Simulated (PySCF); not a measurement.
Isomers of C5H4S, mass 96.003 u with the commonest isotopes. Method: PBE0-D3(BJ)/def2-SVP geometry optimisation, gas phase (PySCF). One conformer each, none proved a minimum here; rigid rotors.

Question: Order these by out-of-plane moment Σ m c² = (Ia + Ib − Ic)/2, smallest first.
A. cyclopentadienethione, `S=C1C=CC=C1`
B. `C#CC(C)=C=S`
C. `[CH:1]#[C:2][CH2:3][CH:4]=[C:5]=[S:6]` with C2–C3–C4–C5 117°

Answer: A (0.00 u·Å²), B (1.60 u·Å²), C (12.82 u·Å²).

Question: Order these by radius of gyration √(Σ m r²/M), largest first.
A. `[CH:1]#[C:2][CH2:3][CH:4]=[C:5]=[S:6]` with C2–C3–C4–C5 117°
B. `C#CC(C)=C=S`
C. `S=C1C=CC=C1` (cyclopentadienethione)

Answer: A (2.276 Å), B (2.023 Å), C (1.727 Å).

Question: Order these by rotational constant A, smallest first.
A. `C(=C(C#C)C)=S`
B. cyclopentadienethione, `C1=CC=CC1=S`
C. `[CH:1]#[C:2][CH2:3][CH:4]=[C:5]=[S:6]` with C2–C3–C4–C5 117°

Answer: A (5124 MHz), B (8350 MHz), C (11720 MHz).

```csv
SMILES,point group,Ia (u·Å²),Ib (u·Å²),Ic (u·Å²),κ,μa (D),μb (D),μc (D)
S=C1C=CC=C1,C2v,60.52,225.92,286.44,-0.86,2.19,0.00,0.00
C#CCC=C=S,C1,43.12,466.96,484.44,-0.99,0.77,0.65,0.08
C#CC(C)=C=S,Cs,98.63,295.68,391.10,-0.78,0.43,0.87,0.00
```

Timing: 3 timed runs behind this (PBE0-D3(BJ)/def2-SVP geometry optimisation; inputs of 10 atoms) took 12 to 70 s of wall time each, on one thread of Arm Neoverse V2 (where recorded). Some hosts were shared with other jobs, which can slow a run.
